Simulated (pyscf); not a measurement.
Optimised with ωB97X-D3(BJ)/def2-SVP in PySCF. Correlated levels are frozen-core, on RHF or UHF. ΔMP2 is the change of the MP2 total energy from the triple- to the quadruple-zeta basis.

Question: PBE/def2-TZVP puts the barrier of H₃C–CH₂–O–SiH₃ → CH₄ + :HC–O–SiH₃ [singlet] (1,1-elimination; singlet surface; C–C, C–H broken, C–H formed) at 3.53 eV and the reaction energy at +3.35 eV, from the reactant's lowest minimum found. The separated carbene has its H and SiH₃ cis about the C–O bond. What do r²SCAN/def2-TZVP, PBE0-D3(BJ)/def2-TZVP, CCSD(T)/def2-TZVPP + ΔMP2(QZVPP) give on the same structures?

Answer: r²SCAN: ΔE‡ = 3.67 eV, ΔE = +3.48 eV; PBE0-D3(BJ): ΔE‡ = 3.84 eV, ΔE = +3.57 eV; CCSD(T): ΔE‡ = 3.85 eV, ΔE = +3.35 eV. PBE's barrier lies under all of them, by 0.14 to 0.31 eV. Its reaction energy matches one of them and lies within 0.21 eV of the others. On the product side the descent ends in a complex (not fully relaxed), 0.27 eV under the separated species and 0.84 eV under the saddle at ωB97X-D3(BJ)/def2-TZVP. The 0.27 eV need not be binding alone, as the carbene's conformer may differ between the complex and the separated species. At ωB97X-D3(BJ)/def2-TZVP the barrier from the zero used here is 3.97 eV. The same reactants have a lower exit, to H₃C–CH=O + SiH₄ (barrier +3.16 eV at ωB97M-D3(BJ)/def2-TZVP, against +3.87 eV here). H₃C–CH₂–O–SiH₃ lies 0.79 eV over its isomer H₃C–CH₂–SiH₂–OH (electronic energy, ωB97M-D3(BJ)/def2-TZVP). :HC–O–SiH₃ [singlet] lies 1.95 eV over its isomer H₃C–O–SiH: [singlet] (electronic energy, ωB97M-D3(BJ)/def2-TZVP). One saddle was located; it need not be the lowest between these sides. The CCSD(T) − MP2 part came from the unnamed code, without density fitting, on the same reference.
